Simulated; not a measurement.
in.yaml

```yaml
crystal:
  periodic: [false, false, false]
  atoms:
    - {symbol: B, position_ang: [0.000000, 0.000000, -1.054634]}
    - {symbol: B, position_ang: [0.000000, 0.000000, -3.932103]}
    - {symbol: H, position_ang: [0.000000, 0.000000, 4.986737]}
basis:
  gaussian: {orbitals: 6-31G}
magnetization: {spin_polarized: false, initial_magnetization: 1}
correlation: {method: fic_mrcisd_q, electrons: outside_noble_gas, active_space: {window: {electrons: 1, orbitals: 2}}}
```

```sh
$ dft run in.yaml --threads 1 --pin off --events-out ev --progress --plain --max-ram 2393MiB
```

(1) What does the program do with this input?

Results:

(1) Converged. The input was made wrong on purpose (coordinates in the wrong unit), so the run isn't a sound calculation of what was asked.
```
284 factors; integrals over basis functions are off by at most 2.4e-4 eV
mean field evaluation 1: about -1340.6800 eV, gradient 1.1e1 eV
mean field evaluation 2: about -1340.6803 eV, gradient 1.1e1 eV
mean field evaluation 4: about -1346.5089 eV, gradient 7.8e0 eV
mean field evaluation 8: about -1346.9823 eV, gradient 1.9e0 eV
mean field evaluation 16: about -1347.0128 eV, gradient 1.5e-6 eV
mean field evaluation 32: about -1345.3480 eV, gradient 1.0e0 eV
mean field -1347.01283704 eV, -49.5018087233 hartree, gradient 1.5e-6 eV, S^2 0.750000; 2 other end points of the search recorded, 0 dependent functions left out
reference -1347.01283704 eV, -49.5018087233 hartree; 6, 5 occupied and 14, 15 virtual orbitals, 284 factors
state -1347.01283704 eV, -49.5018087233 hartree
contracted CI cycle   1: correlation 0.00000000 eV, 0.0000000000 hartree, residual 8.76e0 eV
contracted CI cycle   2: correlation -3.02878872 eV, -0.1113059326 hartree, residual 2.66e0 eV
contracted CI cycle   3: correlation -3.29177850 eV, -0.1209706286 hartree, residual 8.67e-1 eV
contracted CI cycle   4: correlation -3.31448660 eV, -0.1218051360 hartree, residual 2.78e-1 eV
contracted CI cycle   5: correlation -3.31687234 eV, -0.1218928104 hartree, residual 1.02e-1 eV
contracted CI cycle   6: correlation -3.31726891 eV, -0.1219073839 hartree, residual 4.90e-2 eV
contracted CI cycle   7: correlation -3.31735954 eV, -0.1219107146 hartree, residual 2.86e-2 eV
contracted CI cycle   8: correlation -3.31741480 eV, -0.1219127453 hartree, residual 2.30e-2 eV
contracted CI cycle   9: correlation -3.31745782 eV, -0.1219143263 hartree, residual 1.68e-2 eV
contracted CI cycle  10: correlation -3.31746752 eV, -0.1219146829 hartree, residual 6.27e-3 eV
contracted CI cycle  11: correlation -3.31746888 eV, -0.1219147327 hartree, residual 2.59e-3 eV
contracted CI cycle  12: correlation -3.31746922 eV, -0.1219147452 hartree, residual 1.80e-3 eV
contracted CI cycle  13: correlation -3.31746939 eV, -0.1219147514 hartree, residual 1.39e-3 eV
contracted CI cycle  14: correlation -3.31746951 eV, -0.1219147558 hartree, residual 1.12e-3 eV
contracted CI cycle  15: correlation -3.31746956 eV, -0.1219147575 hartree, residual 5.61e-4 eV
contracted CI cycle  16: correlation -3.31746957 eV, -0.1219147579 hartree, residual 2.57e-4 eV
state -1347.01283704 eV, -49.5018087233 hartree; corrected -1350.99220603 eV, -49.6480478364 hartree
WARN: 1 active orbitals are nearly empty or full. The corrections depend on them more than the energy does, and are more stable in an active space without them
Total energy: -1350.99220603 eV, -49.6480478364 hartree
```

The run behind this (3 atoms in its input) took 0.33 s (wall time) on one thread of Arm Neoverse V1. The host was shared with other jobs. The program was a development build.
